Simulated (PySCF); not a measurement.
# One shape, several levels: C3H7Cl (1-chloropropane)

Aim: a comparison of 6 runs (B3LYP/6-31G*, M06-L/6-31G*, PBE0/6-31G*, SVWN5/6-31G*, revPBE/6-31G*, CCSD(T)/6-31G*) of C3H7Cl (1-chloropropane). Input form: a Python script.

The results are computed with PySCF 2.14.0.

1 further run of the same task is left out (set aside as unsound or not needed).

### 1 The system as given

C3H7Cl has 11 atoms, charge 0, and is taken as a singlet. SMILES: `CCCCl`. The C3–H10 distance was set to 1.634 Å, away from the relaxed value. At this shape a bond of the SMILES string is far longer than usual.

Bond lengths: C1–C2 1.517 Å, C2–C3 1.511 Å, C3–Cl4 1.790 Å, C1–H5 1.091 Å, C1–H6 1.092 Å, C1–H7 1.094 Å, C2–H8 1.094 Å, C2–H9 1.097 Å, C3–H11 1.091 Å. Some angles: C1–C2–C3 114.0°, C2–C3–Cl4 112.2°, C1–C2–H8 110.4°, C1–C2–H9 109.9°, C3–C2–H8 109.0°, C3–C2–H9 106.7°, C2–C1–H5 111.0°, C2–C1–H6 111.0°, C2–C1–H7 111.1°, C2–C3–H11 111.6°. A long bond or contact: C3–H10 1.634 Å.

### 2 The energy at B3LYP/6-31G(d) (spherical functions) (run 1)

input.py reads:

```python
from pyscf import gto, dft

system = gto.M(
    atom=[
    ('C', (-1.060554, 1.433557, -0.181004)),
    ('C', (-0.385454, 0.182757, 0.349996)),
    ('C', (0.724046, -0.338543, -0.534104)),
    ('Cl', (0.118546, -0.890143, -2.125404)),
    ('H', (-1.524954, 1.245557, -1.150604)),
    ('H', (-1.837154, 1.778857, 0.504096)),
    ('H', (-0.339654, 2.246257, -0.306804)),
    ('H', (-1.121254, -0.612243, 0.502996)),
    ('H', (0.061746, 0.387057, 1.330396)),
    ('H', (1.471500, -1.627200, 0.136700)),
    ('H', (1.466846, 0.432757, -0.741704)),
],
    verbose=3,
    basis='6-31g*',
    max_memory=1860,
    spin=0,
)

mf = dft.RKS(system)
mf.xc = 'b3lyp'
mf.grids.level = 5
mf.conv_tol = 1e-10
mf.kernel()
if not mf.converged:
    mf = mf.newton().run(mf.mo_coeff, mf.mo_occ)

e_tot = mf.e_tot
print(f'total energy: {e_tot:.8f} hartree')
```

Started as:

```bash
$ OMP_NUM_THREADS=1 python input.py
```

The program printed:

```text
converged SCF energy = -578.661194614108
total energy: -578.66119461 hartree
```

It took 17 s on 1 thread of Arm Neoverse V2, shared host; peak memory 0.38 GiB.

### 3 The energy at M06-L/6-31G(d) (spherical functions) (run 2)

job.py reads:

```python
from pyscf import gto, dft

mol = gto.Mole()
mol.atom = '''
C   -1.060554   1.433557  -0.181004
C   -0.385454   0.182757   0.349996
C    0.724046  -0.338543  -0.534104
Cl   0.118546  -0.890143  -2.125404
H   -1.524954   1.245557  -1.150604
H   -1.837154   1.778857   0.504096
H   -0.339654   2.246257  -0.306804
H   -1.121254  -0.612243   0.502996
H    0.061746   0.387057   1.330396
H    1.471500  -1.627200   0.136700
H    1.466846   0.432757  -0.741704
'''
mol.verbose = 3
mol.max_memory = 1860
mol.basis = '6-31g*'
mol.build()

mf = dft.RKS(mol, xc='m06-l')
mf.grids.level = 5
mf.conv_tol = 1e-10
mf.kernel()
if not mf.converged:
    mf = mf.newton().run(mf.mo_coeff, mf.mo_occ)

e_final = mf.e_tot
print(f'total energy: {e_final:.8f} hartree')
```

Started as:

```bash
$ OMP_NUM_THREADS=1 python job.py
```

The program printed:

```text
converged SCF energy = -578.616368359288
total energy: -578.61636836 hartree
```

Run time: 34 s. Hardware: 1 thread of Arm Neoverse V2, shared host; peak memory 0.4 GiB.

Run 3 isn't shown in full; the table further down has it.

### 4 The energy at SVWN5/6-31G(d) (spherical functions) (run 4)

job.py reads:

```python
from pyscf import gto, dft

molecule = gto.M(
    atom='''
C       -1.060554       1.433557      -0.181004
C       -0.385454       0.182757       0.349996
C        0.724046      -0.338543      -0.534104
Cl       0.118546      -0.890143      -2.125404
H       -1.524954       1.245557      -1.150604
H       -1.837154       1.778857       0.504096
H       -0.339654       2.246257      -0.306804
H       -1.121254      -0.612243       0.502996
H        0.061746       0.387057       1.330396
H        1.471500      -1.627200       0.136700
H        1.466846       0.432757      -0.741704
''',
    basis='6-31g*',
    charge=0,
    max_memory=1860,
    spin=0,
    verbose=4,
)

ks = dft.RKS(molecule)
ks.xc = 'svwn'
ks.conv_tol = 1e-10
ks.grids.level = 5
ks.kernel()
if not ks.converged:
    ks = ks.newton().run(ks.mo_coeff, ks.mo_occ)

energy = ks.e_tot
print('Final energy', energy)
```

Started as:

```bash
$ OMP_NUM_THREADS=1 python job.py
```

The program printed:

```text
PySCF version 2.14.0

[... 83 lines left out ...]
converged SCF energy = -576.018520145854
Final energy -576.0185201458539
```

Run time: 11 s. Hardware: 1 thread of Arm Neoverse V2, shared host; peak memory 0.26 GiB.

Run 5 isn't shown in full; the table further down has it.

### 5 The energy at CCSD(T)/6-31G(d) (spherical functions) (run 6)

run.py reads:

```python
from pyscf import gto, scf, cc

mol = gto.M(
    atom='''
C     -1.060554     1.433557    -0.181004
C     -0.385454     0.182757     0.349996
C      0.724046    -0.338543    -0.534104
Cl     0.118546    -0.890143    -2.125404
H     -1.524954     1.245557    -1.150604
H     -1.837154     1.778857     0.504096
H     -0.339654     2.246257    -0.306804
H     -1.121254    -0.612243     0.502996
H      0.061746     0.387057     1.330396
H      1.471500    -1.627200     0.136700
H      1.466846     0.432757    -0.741704
''',
    charge=0,
    verbose=3,
    basis='6-31g*',
    max_memory=1860,
)

myscf = scf.RHF(mol)
myscf.conv_tol = 1e-10
myscf.kernel()
if not myscf.converged:
    myscf = myscf.newton().run(myscf.mo_coeff, myscf.mo_occ)

mycc = cc.CCSD(myscf, frozen=8)
mycc.kernel()
e_t = mycc.ccsd_t()
energy = mycc.e_tot + e_t
print('Final energy', energy)
```

Started as:

```bash
$ OMP_NUM_THREADS=1 python run.py
```

The program printed:

```text
converged SCF energy = -577.076381883655
E(CCSD) = -577.6622064528949  E_corr = -0.5858245692399544
CCSD(T) correction = -0.0174963111340131
Final energy -577.6797027640289
```

Wall time 15 s (1 thread of Arm Neoverse V2, shared host); peak memory 0.28 GiB.

### 6 Overview of the runs

```csv
run,level,integration grid,frozen core orbitals,energy (Eh),dipole moment (D) of the reference,HOMO energy (eV),LUMO energy (eV),wall time
1,B3LYP/6-31G* (spherical functions),5,–,-578.661195,1.98,-7.57,-0.49,17 s
2,M06-L/6-31G* (spherical functions),5,–,-578.616368,2.06,-6.90,-1.09,34 s
3,PBE0/6-31G* (spherical functions),5,–,-578.342984,2.03,-7.82,-0.22,17 s
4,SVWN5/6-31G* (spherical functions),5,–,-576.018520,1.97,-6.55,-1.27,11 s
5,revPBE/6-31G* (spherical functions),5,–,-578.523808,1.96,-6.48,-1.16,17 s
6,CCSD(T)/6-31G* (spherical functions),–,8,-577.679703,2.17,-10.79,3.59,15 s
```

### 7 Results

| quantity | value |
| --- | --- |
| run 6: total energy | -577.67970 Eh |
| run 6: dipole moment (Hartree–Fock density) | 2.17 D |
| run 6: HOMO energy (Hartree–Fock orbitals) | -10.79 eV |
| run 6: LUMO energy (Hartree–Fock orbitals) | 3.59 eV |
| run 6: HOMO–LUMO gap (Hartree–Fock orbitals) | 14.38 eV |
| run 6: correlation energy (8 core orbitals frozen) | -603.3 mEh |
| run 6: (T) correction | -17.50 mEh |
| run 6: T1 diagnostic | 0.010 |

**Reading.** Over runs 1, 2, 3, 4, 5 the dipole moment (its size) runs from 1.96 D (revPBE/6-31G*) to 2.06 D (M06-L/6-31G*). Over runs 1, 2, 3, 4, 5 the HOMO–LUMO gap runs from 5.27 eV (SVWN5/6-31G*) to 7.60 eV (PBE0/6-31G*). Totals of different functionals can't be ranked against each other. All runs together took 1.8 min, the longest 34 s.
